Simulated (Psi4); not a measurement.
# B3LYP/cc-pVDZ (sweep point 5) run of CH7AlSi (SMILES [CH3][AlH][SiH3])

What is the vertical ionisation energy of CH7AlSi at B3LYP/cc-pVDZ (sweep point 5)? 

Program for the calculation: Psi4 1.11.

4 further runs of the same task are left out: 4 set aside as unsound or not needed.

## Step 1: Starting point

CH7AlSi has 10 atoms, charge 0, and is taken as a singlet. As SMILES, `[CH3][AlH][SiH3]`. The shape is that of a PBE0-D4/def2-TZVP optimisation.

Bond lengths: C1–Al2 1.953 Å, Al2–Si3 2.461 Å, C1–H4 1.096 Å, C1–H5 1.092 Å, C1–H6 1.096 Å, Al2–H7 1.593 Å, Si3–H8 1.494 Å, Si3–H9 1.494 Å, Si3–H10 1.490 Å. Some angles: C1–Al2–Si3 120.6°, C1–Al2–H7 118.9°, Si3–Al2–H7 120.4°, Al2–C1–H4 110.5°, Al2–C1–H5 113.7°, Al2–C1–H6 110.2°, Al2–Si3–H8 110.9°, Al2–Si3–H9 110.7°, Al2–Si3–H10 114.1°, H4–C1–H5 108.0°.

## Step 2: A single-point energy at B3LYP/cc-pVDZ (sweep point 5)

Contents of job.inp:

```
memory 1600 MB

molecule {
  0 1
  C     -1.428400     0.967200    -0.792400
  Al     0.409100     0.309500    -0.720900
  Si     1.161700    -1.107300     1.145400
  H     -1.909200     0.659300    -1.727500
  H     -2.050600     0.624100     0.036600
  H     -1.438000     2.063000    -0.790400
  H      1.416900     0.709200    -1.887700
  H      0.334900    -2.347600     1.241000
  H      1.000200    -0.395000     2.448500
  H      2.586600    -1.533600     1.050400
  symmetry c1
}

set {
  basis                cc-pVDZ
  puream               true
  scf_type             pk
  dft_radial_points    75
  dft_spherical_points 302
}

result, w = energy("b3lyp", return_wfn=True)
print_variables()
```

The run is started by

```sh
$ psi4 job.inp job.out -n 1
```

job.out:

```text
[...]
  Running in c1 symmetry.
[...]
  Nuclear repulsion =  127.815678252016326
[...]
  Multiplicity = 1
[...]
  Nalpha       = 20
  Nbeta        = 20
[...]
    Number of basis functions: 85
[...]
   @RKS iter   1:  -573.95906980390123   -4.21939e-01   8.59935e-03 DIIS/ADIIS
[...]
   @RKS iter   8:  -574.26114724428862   -2.12682e-08   2.91254e-07 DIIS
[...]
    Orbital Energies [Eh]
    ---------------------
    Doubly Occupied:
       1A    -66.117274     2A    -56.051783     3A    -10.162905
       4A     -5.267131     5A     -4.137554     6A     -3.625507
       7A     -3.625383     8A     -3.624602     9A     -2.695437
      10A     -2.687833    11A     -2.686926    12A     -0.682948
      13A     -0.528953    14A     -0.400385    15A     -0.396107
      16A     -0.390555    17A     -0.340496    18A     -0.340444
      19A     -0.290460    20A     -0.260229
[...]
  @RKS Final Energy:  -574.26114724428862
   => Energetics <=
    Nuclear Repulsion Energy =            127.8156782520163262
    One-Electron Energy =               -1048.1085395410975707
    Two-Electron Energy =                 384.4408202794093654
    DFT Exchange-Correlation Energy =     -38.4091062346168357
    Empirical Dispersion Energy =           0.0000000000000000
    VV10 Nonlocal Energy =                  0.0000000000000000
    Total Energy =                       -574.2611472442887361
[...]
 Multipole Moments:
 ------------------------------------------------------------------------------------
     Multipole            Electronic (a.u.)      Nuclear  (a.u.)        Total (a.u.)
 ------------------------------------------------------------------------------------
 L = 1.  Multiply by 2.5417464519 to convert [e a0] to [Debye]
 Dipole X            :          2.0855843           -2.4225707           -0.3369864
 Dipole Y            :         -0.1208308            0.3413707            0.2205399
 Dipole Z            :         -0.9539646            0.7769082           -0.1770564
 Magnitude           :                                                    0.4399393
[...]
```

Run time: 18 s. Hardware: 1 thread of Intel Xeon Platinum 8259CL at 2.50GHz (Skylake/Cascade Lake), shared host; peak memory 0.86 GiB.

## Step 3: The doublet cation

Contents of input.inp:

```
memory 1600 mb

molecule molecule1 {
  1 2
  C     -1.428400     0.967200    -0.792400
  Al     0.409100     0.309500    -0.720900
  Si     1.161700    -1.107300     1.145400
  H     -1.909200     0.659300    -1.727500
  H     -2.050600     0.624100     0.036600
  H     -1.438000     2.063000    -0.790400
  H      1.416900     0.709200    -1.887700
  H      0.334900    -2.347600     1.241000
  H      1.000200    -0.395000     2.448500
  H      2.586600    -1.533600     1.050400
  units angstrom
  symmetry c1
}

set {
  basis cc-pVDZ
  reference uks
  puream true
  scf_type pk
  dft_radial_points 75
  dft_spherical_points 302
  maxiter 100
}

E = energy("b3lyp")
print_variables()
```

The run is started by

```sh
$ psi4 input.inp input.out -n 1
```

input.out:

```text
[...]
  Running in c1 symmetry.
[...]
  Nuclear repulsion =  127.815678252016326
[...]
  Multiplicity = 2
[...]
  Nalpha       = 20
  Nbeta        = 19
[...]
    Number of basis functions: 85
[...]
   @UKS iter   1:  -573.64001274269094   -1.02882e-01   8.29358e-03 ADIIS/DIIS
[...]
   @UKS iter  11:  -573.92002892240271   -1.17969e-07   3.46287e-07 DIIS
[...]
   @S^2 Observed:                7.543463780E-01
[...]
    Orbital Energies [Eh]
    ---------------------
    Alpha Occupied:
       1A    -66.361791     2A    -56.296962     3A    -10.371694
       4A     -5.511485     5A     -4.380301     6A     -3.874589
       7A     -3.867430     8A     -3.867254     9A     -2.936445
      10A     -2.934861    11A     -2.927749    12A     -0.885049
      13A     -0.763615    14A     -0.615257    15A     -0.592815
      16A     -0.589825    17A     -0.554142    18A     -0.553815
      19A     -0.508089    20A     -0.502625
    Alpha Virtual:
      21A     -0.272934    22A     -0.195421    23A     -0.184781
      24A     -0.137612    25A     -0.122528    26A     -0.118404
[...]
  @UKS Final Energy:  -573.92002892240271
   => Energetics <=
    Nuclear Repulsion Energy =            127.8156782520163262
    One-Electron Energy =               -1039.0611490640062584
    Two-Electron Energy =                 375.4879776084616196
    DFT Exchange-Correlation Energy =     -38.1625357188744019
    Empirical Dispersion Energy =           0.0000000000000000
    VV10 Nonlocal Energy =                  0.0000000000000000
    Total Energy =                       -573.9200289224027074
[...]
 Multipole Moments:
 ------------------------------------------------------------------------------------
     Multipole            Electronic (a.u.)      Nuclear  (a.u.)        Total (a.u.)
 ------------------------------------------------------------------------------------
 L = 1.  Multiply by 2.5417464519 to convert [e a0] to [Debye]
 Dipole X            :          2.3198103           -2.4225707           -0.1027603
 Dipole Y            :         -0.3023494            0.3413707            0.0390213
 Dipole Z            :         -0.7859711            0.7769082           -0.0090629
 Magnitude           :                                                    0.1102927
[...]
```

Wall time 26 s (1 thread of Intel Xeon Platinum 8259CL at 2.50GHz (Skylake/Cascade Lake), shared host); peak memory 0.86 GiB.

## Step 4: What came out

Level: B3LYP/cc-pVDZ (sweep point 5).

```
                                          quantity          value
                     singlet CH7AlSi: total energy  -574.26115 Eh
                    singlet CH7AlSi: dipole moment         1.12 D
                      singlet CH7AlSi: HOMO energy       -7.08 eV
                      singlet CH7AlSi: LUMO energy       -1.86 eV
                    singlet CH7AlSi: HOMO–LUMO gap        5.23 eV
                      doublet cation: total energy  -573.92003 Eh
doublet cation: HOMO energy (highest over α and β)      -13.18 eV
 doublet cation: LUMO energy (lowest over α and β)      -11.45 eV
                              doublet cation: ⟨S²⟩          0.754
vertical ionisation energy (to the doublet cation)       9.282 eV
```

**Reading.** The vertical ionisation energy comes to 9.28 eV (896 kJ/mol). The negative HOMO energy of the first species, 7.08 eV, lies 2.20 eV below that difference.
